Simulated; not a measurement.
A run for the program: R-B97M-V/def2-TZVPPD on CH2F2 (SMILES FCF). Files ending in .json are basis or fitting sets from the Basis Set Exchange.

Input:
```yaml
crystal:
  periodic: [false, false, false]
  atoms:
    - {symbol: F, position_ang: [0.45482905, -1.32388015, 3.22630784]}
    - {symbol: C, position_ang: [-0.28617030, -0.29035298, 3.71541005]}
    - {symbol: F, position_ang: [0.34820386, 0.87625533, 3.41045677]}
    - {symbol: H, position_ang: [-0.34194926, -0.38395985, 4.80114711]}
    - {symbol: H, position_ang: [-1.26047995, -0.29658130, 3.22579492]}
basis:
  gaussian:
    orbitals: def2-TZVPPD.json
hamiltonian:
  xc: {name: B97M-V}
scf: {lower_state_search: off}
```

The head of its log:

```
WARN dft: RAYON_NUM_THREADS=1 ignored (pool sized by the plan → 1); use --threads N
Functional definition: B97M-V
these checks for a lower state are left out or cut short: stability, starts, cluster_reference, orbital_swaps, neighbouring_geometries, increment
integrals: 0.05 GiB planned
686 factors; their error is unknown
mean field: 0.51 GiB planned
mean field evaluation 1: about -6502.5443 eV, gradient 3.1e1 eV
mean field evaluation 2: about -6501.8859 eV, gradient 3.8e1 eV
```

Problem. Predict the final total energy.

Solution. -239.0191 hartree.
